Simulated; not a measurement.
**C2H6Si (vinylsilane) at B3LYP/6-31G(d) (spherical functions)**

Aim: the vertical ionisation energy of C2H6Si (vinylsilane) at B3LYP/6-31G* (spherical functions), from 2 runs. 

The results are computed with an electronic-structure code.

51 further runs of the same task are left out: 51 set aside as unsound or not needed.

### 1 The molecule

The species is C2H6Si (9 atoms), meant as a singlet with charge 0. As SMILES, `C=C[SiH3]`. The shape is that of a PBE0-D4/def2-TZVP optimisation.

Bond lengths: C1–C2 1.330 Å, C2–Si3 1.859 Å, C1–H4 1.087 Å, C1–H5 1.087 Å, C2–H6 1.089 Å, Si3–H7 1.488 Å, Si3–H8 1.487 Å, Si3–H9 1.488 Å. Some angles: C1–C2–Si3 123.1°, C1–C2–H6 118.1°, Si3–C2–H6 118.8°, C2–C1–H4 121.7°, C2–C1–H5 122.2°, C2–Si3–H7 110.8°, C2–Si3–H8 109.0°, C2–Si3–H9 110.8°, H4–C1–H5 116.1°, H7–Si3–H8 109.3°.

### 2 A single-point energy at B3LYP/6-31G(d) (spherical functions)

Contents of molecule.yaml:

```yaml
crystal:
  periodic: [false, false, false]
  atoms:
    - {symbol: C, position_ang: [-0.713700, 0.870200, -1.048300]}
    - {symbol: C, position_ang: [-0.071300, 0.712500, 0.105600]}
    - {symbol: Si, position_ang: [0.560600, -0.932000, 0.700100]}
    - {symbol: H, position_ang: [-0.905700, 0.033000, -1.713900]}
    - {symbol: H, position_ang: [-1.076700, 1.838600, -1.381500]}
    - {symbol: H, position_ang: [0.089400, 1.592000, 0.727600]}
    - {symbol: H, position_ang: [2.035800, -0.893900, 0.893800]}
    - {symbol: H, position_ang: [0.223400, -1.972400, -0.307300]}
    - {symbol: H, position_ang: [-0.053200, -1.294300, 2.006700]}
basis:
  gaussian:
    orbitals: 6-31G_st_-spherical.json
hamiltonian:
  xc: {name: B3LYP}
accuracy: high
output:
  orbitals: {seedname: orbitals}
```

The basis set 6-31G* is read from a file made from the Basis Set Exchange's data (not shown).

On the command line:

```console
$ dft run molecule.yaml --threads 1 --pin off --max-ram 3480MiB --events-out events.jsonl --progress --plain --runs-dir runs
```

Log:

```text
Warning: RAYON_NUM_THREADS=1 ignored (pool sized by the plan → 1); use --threads N
Functional definition: B3LYP
  name "B3LYP"
  parameter a0 = 0.2
  parameter ax = 0.72
  parameter ac = 0.81
  exchange = (1 - a0 - ax)*slater_x + ax*b88_x + a0*exact_x
  correlation = (1 - ac)*vwn_rpa_c + ac*lyp_c
1377 factors; integrals over basis functions are off by at most 3.4e-9 eV
mean field evaluation 1: about -10044.7425 eV, gradient 3.8e1 eV
mean field evaluation 2: about -10043.2836 eV, gradient 4.4e1 eV
mean field evaluation 4: about -10048.6348 eV, gradient 2.6e0 eV
mean field evaluation 8: about -10048.6457 eV, gradient 8.7e-3 eV
mean field evaluation 16: about -10048.6457 eV, gradient 2.5e-7 eV
mean field -10048.64571290 eV, -369.2809187323 hartree, gradient 4.9e-8 eV, S^2 0.000000; 0 other end points of the search recorded, 0 dependent functions left out
reference -10048.64575109 eV, -369.2809201357 hartree; 16, 16 occupied and 42, 42 virtual orbitals, 1377 factors
Total energy: -10048.64575109 eV, -369.2809201357 hartree
```

Run time: 2 s. Hardware: 1 thread of Intel Xeon 6975P-C (Granite Rapids), shared host; peak memory 0.18 GiB.

### 3 The doublet cation

Contents of in.yaml:

```yaml
crystal:
  periodic: [false, false, false]
  atoms:
    - {symbol: C, position_ang: [-0.713700, 0.870200, -1.048300]}
    - {symbol: C, position_ang: [-0.071300, 0.712500, 0.105600]}
    - {symbol: Si, position_ang: [0.560600, -0.932000, 0.700100]}
    - {symbol: H, position_ang: [-0.905700, 0.033000, -1.713900]}
    - {symbol: H, position_ang: [-1.076700, 1.838600, -1.381500]}
    - {symbol: H, position_ang: [0.089400, 1.592000, 0.727600]}
    - {symbol: H, position_ang: [2.035800, -0.893900, 0.893800]}
    - {symbol: H, position_ang: [0.223400, -1.972400, -0.307300]}
    - {symbol: H, position_ang: [-0.053200, -1.294300, 2.006700]}
basis:
  gaussian: {orbitals: 6-31G_st_-spherical.json}
total_charge: 1
magnetization: {spin_polarized: true, initial_magnetization: 1}
hamiltonian: {xc: {name: B3LYP}}
accuracy: high
output: {orbitals: {seedname: orbitals}}
```

The basis set 6-31G* is read from a file made from the Basis Set Exchange's data (not shown).

On the command line:

```console
$ dft run in.yaml --threads 1 --pin off --max-ram 3480MiB --events-out events.jsonl --progress --plain --runs-dir runs
```

Log:

```text
Warning: RAYON_NUM_THREADS=1 ignored (pool sized by the plan → 1); use --threads N
Functional definition: B3LYP
  name "B3LYP"
  parameter a0 = 0.2
  parameter ax = 0.72
  parameter ac = 0.81
  exchange = (1 - a0 - ax)*slater_x + ax*b88_x + a0*exact_x
  correlation = (1 - ac)*vwn_rpa_c + ac*lyp_c
1377 factors; integrals over basis functions are off by at most 3.4e-9 eV
mean field evaluation 1: about -10026.7143 eV, gradient 4.3e1 eV
mean field evaluation 2: about -10007.6381 eV, gradient 6.9e1 eV
mean field evaluation 4: about -10038.2966 eV, gradient 4.4e0 eV
mean field evaluation 8: about -10038.6165 eV, gradient 8.8e-1 eV
mean field evaluation 16: about -10038.6220 eV, gradient 2.7e-4 eV
mean field evaluation 32: about -10038.5111 eV, gradient 1.3e0 eV
mean field -10038.62198228 eV, -368.9125534266 hartree, gradient 5.2e-8 eV, S^2 0.754195; 2 other end points of the search recorded, 0 dependent functions left out
reference -10038.62201965 eV, -368.9125547997 hartree; 16, 15 occupied and 42, 43 virtual orbitals, 1377 factors
Total energy: -10038.62201965 eV, -368.9125547997 hartree
```

It took 5.1 s on 1 thread of Intel Xeon 6975P-C (Granite Rapids), shared host; peak memory 0.25 GiB.

### 4 Results

At B3LYP/6-31G* (spherical functions):

| quantity | value |
| --- | --- |
| singlet C2H6Si: total energy | -369.28092 Eh |
| singlet C2H6Si: HOMO energy | -7.49 eV |
| singlet C2H6Si: LUMO energy | -0.18 eV |
| singlet C2H6Si: HOMO–LUMO gap | 7.31 eV |
| doublet cation: total energy | -368.91255 Eh |
| doublet cation: HOMO energy (highest over α and β) | -14.78 eV |
| doublet cation: LUMO energy (lowest over α and β) | -12.51 eV |
| doublet cation: ⟨S²⟩ | 0.754 |
| vertical ionisation energy (to the doublet cation) | 10.024 eV |

In words: Removing an electron at fixed nuclei costs 10.02 eV (231 kcal/mol). −ε(HOMO) before ionisation, 7.49 eV, is 2.54 eV below this ionisation energy.
